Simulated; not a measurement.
Spinel ZnGa₂O₄, relaxed (plane waves) with several semilocal functionals. Each gives its own volume and its own bulk modulus:

| level | V0 (Å³/atom) | bulk modulus (GPa) | ln V0 | ln B0 |
|---|---|---|---|---|
| LDA | 10.015 | 204.9 | 2.3041 | 5.3225 |
| PBEsol-D3(BJ) | 10.200 | 194.6 | 2.3224 | 5.2709 |
| PBEsol | 10.357 | 187.2 | 2.3377 | 5.2322 |
| PBE-D3(BJ) | 10.566 | 177.1 | 2.3576 | 5.1767 |
| rVV10 | 10.877 | 169.2 | 2.3867 | 5.1311 |
| BLYP | 11.089 | 156.1 | 2.4060 | 5.0505 |

Task: Fit a straight line to ln B0 against ln V0. What does it predict for PBE, whose volume is 10.766 Å³/atom?

Result: With x = ln V0 and y = ln B0: means 2.35242 and 5.19732; Σ(Δx Δy) = -0.01901, Σ(Δx²) = 0.007525, so the slope is -2.53. At x = 2.3764 the line gives y = 5.19732 + (-2.53) × (2.3764 − 2.35242) = 5.1367, or 170.2 GPa. The run with PBE gives 169.0 GPa, -0.7 % from the line. The rows used scatter about it by up to 2.1 %, while the largest value lies 31 % above the smallest. For comparison, PBE's own equation of state has B′ = 4.5, the slope −d ln B/d ln V at a fixed functional; the two needn't agree, since functionals also differ at one volume.

The program's density-functional and Hartree–Fock values are scalar-relativistic unless marked +SOC, with PAW data made under PBE.

The program is an electronic-structure code.
